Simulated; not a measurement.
System: anti-La2O3-type Mg₃Sb₂. Method: dielectric-dependent PBE hybrid (PAW).

Run with plane-wave cutoff 460 eV, 6×6×4 k mesh (along the axes of the cell as run), Fermi–Dirac smearing 0.01 eV, scalar-relativistic PAW data made under PBE.

Cell (measured lattice):

```
Mg3Sb2
1.0
    4.56187     0.00000     0.00000
   -2.28093     3.95070     0.00000
    0.00000     0.00000     7.22944
Mg Sb
3 2
Direct
  0.00000   0.00000   0.00000
  0.33333   0.66667   0.63244
  0.66667   0.33333   0.36756
  0.33333   0.66667   0.22491
  0.66667   0.33333   0.77509
```

Q: What does this level give for the band gap and smallest direct gap on the k points sampled?

A: 
- band gap: 0.40 eV
- smallest direct gap on the k points sampled: 1.45 eV

Note: cell and atoms aren't relaxed at this level (largest force component 0.03 eV/Å, pressure 0.6 GPa).

Spin–orbit coupling is not included; with these elements it can move the gap by several tenths of an eV or more.

Static lattice: no zero-point or thermal effects.
